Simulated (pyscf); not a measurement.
H₃Si–AsH–SiH₃ + GaH₃ → H₃Si–As(SiH₃)–GaH₂ + H₂ (four-centre exchange; singlet surface; As–H, Ga–H broken, As–Ga, H–H formed). Structures and frequencies: ωB97X-D3(BJ)/def2-SVP in PySCF. Energies in kcal/mol from the separated reactants.

```
level                   barrier  reaction energy
----------------------  -------  ---------------
ωB97X-D3(BJ)/def2-TZVP      ___              ___
PBE/def2-TZVP               8.2            -15.4
r²SCAN/def2-TZVP            7.7            -16.9
B3LYP-D3(BJ)/def2-TZVP      ___            -13.8
PBE0-D3(BJ)/def2-TZVP       7.8            -16.9
HF/def2-TZVP               37.0             -2.1
```

Complete the blanks.


- ωB97X-D3(BJ)/def2-TZVP, barrier: 9.1
- ωB97X-D3(BJ)/def2-TZVP, reaction energy: -22.0
- B3LYP-D3(BJ)/def2-TZVP, barrier: 12.7

The functionals in the table span 5.0 kcal/mol in this barrier, from r²SCAN to B3LYP-D3(BJ). On the reactant side the descent ends in a complex, 7.5 kcal/mol under the separated species and 16.6 kcal/mol under the saddle at ωB97X-D3(BJ)/def2-TZVP. At the saddle there is also a short Ga–H contact that neither side keeps. The H₃Si–As(SiH₃)–GaH₂ minimum used here has a short contact between Ga and one Si, besides its As–Ga and As–Si bonds. One saddle was located; it need not be the lowest between these sides. Elements up to Kr have no core potential and no relativistic terms here.
